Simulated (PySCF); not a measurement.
Geometries of 4 isomers of C3H2ClF, from PBE0-D3(BJ)/def2-SVP geometry optimisation, gas phase in PySCF 2.14.0. One conformer each, no zero-point energy, no frequencies.

Question: Which isomer lies lowest at this level?
A.
```xyz
7
angstrom
F      1.309    0.136   -1.276
C      0.137    0.178   -0.598
Cl    -1.096    0.857   -1.686
C      0.105    0.394    0.836
C     -0.186   -0.815    0.409
H      0.225    1.095    1.660
H     -0.479   -1.840    0.625
```
B.
```xyz
7
angstrom
F      1.547   -0.464    0.920
C      0.267   -0.541    0.447
C     -0.025   -0.066   -0.928
C     -0.432    0.680    0.064
Cl    -1.197    2.084    0.592
H     -0.229   -1.412    0.902
H      0.087   -0.255   -1.993
```
C.
```xyz
7
angstrom
C     -1.383   -0.034    0.053
C     -0.078   -0.057   -0.007
C      1.228   -0.059   -0.069
F      1.948   -1.134   -0.349
Cl     2.196    1.334    0.214
H     -1.994    0.188   -0.831
H     -1.916   -0.238    0.989
```
D.
```xyz
7
angstrom
C      1.460    0.030    0.981
C      0.480    0.019    0.274
C     -0.676   -0.013   -0.610
F     -0.887    1.191   -1.184
Cl    -2.139   -0.500    0.296
H      2.326    0.042    1.619
H     -0.546   -0.764   -1.404
```

Answer: C. That is `C=C=C(F)Cl` (1-chloro-1-fluoroallene), 4.8 kcal/mol below the next.

| SMILES | atoms numbered as above | E (Eh) | relative (kcal/mol) | relative (kJ/mol) | dipole (D) |
| --- | --- | --- | --- | --- | --- |
| C=C=C(F)Cl | [CH2:1]=[C:2]=[C:3]([F:4])[Cl:5] | -674.79148 | 0.0 | 0.0 | 1.80 |
| FC1(Cl)C=C1 | [F:1][C:2]1([Cl:3])[CH:4]=[CH:5]1 | -674.78387 | 4.8 | 20.0 | 2.86 |
| C#C[C@H](F)Cl | [CH:1]#[C:2][C@H:3]([F:4])[Cl:5] | -674.78354 | 5.0 | 20.8 | 2.00 |
| F[C@@H]1C=C1Cl | [F:1][C@@H:2]1[CH:3]=[C:4]1[Cl:5] | -674.78183 | 6.1 | 25.3 | 1.83 |

As drawn, the lowest has cumulated double bonds, which the highest lacks; the highest has a three-membered ring, which the lowest lacks.

Timing: 4 timed runs behind this (PBE0-D3(BJ)/def2-SVP geometry optimisation; inputs of 7 atoms) took 15 to 22 s of wall time each, on one thread (processor not recorded).
